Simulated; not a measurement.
Species: Cr, charge 0, septet.

Quantity: first ionisation energy (Cr+ (sextet) against Cr (septet)), in eV. Open shells are spin-unrestricted; no spin-orbit coupling. The -DK rows use spin-free X2C, correlate 3s3p of the metal (1s2s2p frozen) and give its partners the cc-pVXZ-DK valence sets. CBS(X,Y): correlation extrapolated as X^-3, Hartree-Fock from the larger set. A bracket is a step between two methods taken in the basis named. Functionals run without relativity, which enters their misses. Open-shell metal atoms are single determinants, not pure terms.

Measured: 6.77 eV (NIST values in pymatgen's periodic table), between the lowest fine-structure levels.

```
level                                                                       program  first ionisation energy (eV)  error against that value
--------------------------------------------------------------------------  -------  ----------------------------  ------------------------
HF/cc-pwCVQZ-DK                                                             unnamed                          6.00                     -0.77
r2SCAN/def2-TZVPD                                                           unnamed                          7.23                      0.46
MP2/cc-pwCVQZ-DK                                                            unnamed                          6.76                     -0.01
MP2/CBS(cc-pwCVTZ-DK,cc-pwCVQZ-DK)                                          unnamed                          6.78                      0.01
CCSD/CBS(cc-pwCVTZ-DK,cc-pwCVQZ-DK)                                         unnamed                          6.70                     -0.07
CCSD(T)/cc-pwCVTZ-DK                                                        unnamed                          6.71                     -0.06
CCSD(T)/CBS(cc-pwCVTZ-DK,cc-pwCVQZ-DK)                                      unnamed                          6.79                      0.02
CCSDT(Q)/cc-pwCVTZ-DK                                                       unnamed                          6.71                     -0.06
CCSD(T)/CBS(cc-pwCVTZ-DK,cc-pwCVQZ-DK) + [CCSDT(Q) - CCSD(T)]/cc-pwCVTZ-DK  unnamed                          6.79                      0.02
```

The program is a code for electronic structure.
